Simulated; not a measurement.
How far each method lies from full CI for AlAs⁺, quartet

Geometry: that of the AlAs⁺, doublet, kept fixed.

| atom | x (Å) | y (Å) | z (Å) |
| --- | --- | --- | --- |
| Al | 0.0000 | 0.0000 | 0.0000 |
| As | 0.0000 | 0.0000 | 2.4912 |

Basis cc-pVDZ. Only valence electrons are correlated (noble-gas cores and the filled d shells of p-block atoms frozen), which leaves 7 electrons in 26 orbitals. R marks a restricted (for open shells ROHF) determinant, U an unrestricted one. Active spaces: valence = (7e, 8o) chosen from the atoms' valence shells. No spin–orbit coupling is included, and no scalar relativity.

Full CI is exact within this basis and frozen core; it isn't the basis-set limit. The frozen core follows each run's orbitals, which can shift R against U totals by a few meV for light atoms and by up to 0.1 eV past Ca.

For open shells CISD is restricted-active-space CI with the open shells as a complete middle space.

The UHF ⟨S²⟩ is 3.795 and the T1 diagnostic (RCCSD) is 0.0293. The largest doubles amplitude (RCCSD) is 0.088.

| level | E − E(RHF) (eV) |
| --- | --- |
| RMP2 | -2.6220 |
| RCCSD | -3.3240 |
| RCCSD(T) | -3.4187 |

**Question.** Estimate how far full CI in cc-pVDZ lies from RCCSD(T). The table doesn't fix it; the size of (T) and the diagnostics are the guide.

**Answer.** Full CI in cc-pVDZ lies 3.0 kJ/mol below RCCSD(T), which is 32 % of the (T) step (-9.1 kJ/mol). The diagnostics give no warning, yet the rest is a sizeable part of (T).

The other levels:

| level | E − E(full CI) (kJ/mol) | share of correlation (%) | wall time |
| --- | --- | --- | --- |
| CISD | 24.1 | 92.75 | 1.1 s |
| BCCD(T) | 3.0 | 99.09 | 1.7 s |
| RCCSDT | 0.7 | 99.80 | – |
| RCCSDT(Q) | 0.1 | 99.97 | 4.4 s |
| CASSCF (valence space) | 211.9 | 36.34 | – |
| NEVPT2 (valence space) | 45.7 | 86.26 | 2.5 s |
| MRCISD (valence space) | 9.2 | 97.24 | – |
| MRCISD+Q (valence space) | -2.4 | 100.72 | 3 s |

The correlation energy at full CI, counted from RHF, is -3.449 eV. That run took 2.2 min on 1 thread of Intel Xeon 6975P-C, shared host over 5,352,180 determinants.

Run but not shown, since their state or frozen core can't be matched to the reference's or they repeat it: UHF, UMP2, UCCSD, UCCSD(T), UCCSDT, UCCSDT(Q).

Times hold each run's SCF and search for its determinant on a shared host, so for small cases they say little of a method's own cost; they ran on 1 thread of Intel Xeon 6975P-C.

More than 5 meV below full CI, which no variational method can be: MRCISD+Q (valence space).

The full-CI state has the irrep A2 of C2v, in the program's axes (one component, if the state is degenerate).

Natural occupations of full CI about the gap: 1.953 1.890 0.989 0.986 0.986 0.040 0.040 0.037 0.011 0.011; effectively unpaired electrons, Σ n²(2−n)², 3.07.
